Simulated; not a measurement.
Born–Oppenheimer molecular dynamics of C$_{3}$H$_{7}$FOS (13 atoms, charge 0, multiplicity 1). It starts from a relaxed structure.

Computed with an electronic-structure code, RKS B3LYP/STO-3G.

| Item | Value |
| --- | --- |
| ensemble | NVT, Nosé–Hoover chain |
| time step | 0.5 fs |
| steps asked | 250 |
| set temperature | 400 K |
| thermostat | time constant 20 fs, chain length 1 |
| temperature schedule | 62 steps to 400 K, then 188 steps to 1200 K |
| seed | 724675 |

First frame:

```xyz
13
Properties=species:S:1:pos:R:3
O -0.769 -1.335 -0.755
C 0.474 -0.826 -0.162
S 1.302 -2.027 0.982
C 0.092 0.522 0.543
C -0.496 1.556 -0.491
F -0.905 2.746 0.144
H -0.439 -2.168 -1.259
H 1.236 -0.611 -0.949
H 0.281 -2.019 1.883
H 0.986 0.949 1.030
H -0.664 0.326 1.324
H 0.283 1.779 -1.262
H -1.358 1.073 -1.014
```

(1) How far do the bonds stretch over the last three quarters of this one trajectory? (Pairs bonded in most of those frames.)

## Answers

(1) 
```csv
bond,mean (Å),spread (Å),shortest,longest
O1–C2,1.477,0.023,1.44,1.52
O1–H7,1.032,0.006,1.02,1.04
C2–S3,1.857,0.018,1.82,1.89
C2–C4,1.596,0.042,1.52,1.68
C2–H8,1.115,0.021,1.08,1.15
S3–H9,1.372,0.068,1.27,1.48
C4–C5,1.607,0.061,1.50,1.72
C4–H10,1.108,0.021,1.07,1.14
C4–H11,1.108,0.028,1.06,1.16
C5–F6,1.418,0.064,1.31,1.53
C5–H12,1.131,0.050,1.05,1.22
C5–H13,1.127,0.041,1.05,1.21
```

Mean temperature of the second half: 1001 K. The conserved energy stayed within 0.76 meV per atom of its start (net change 0.22 meV per atom), so the integration is sound. The schedule's set-point averaged 934 K over the second half and the system 1001 K. A run of 0.12 ps of so small a system gives no equilibrium averages. Limits of this set-up: minimal basis.

Time of the run: 5.1 min on 1 thread of Intel(R) Xeon(R) 6975P-C (Granite Rapids) (shared host), peak memory 0.12 GiB.
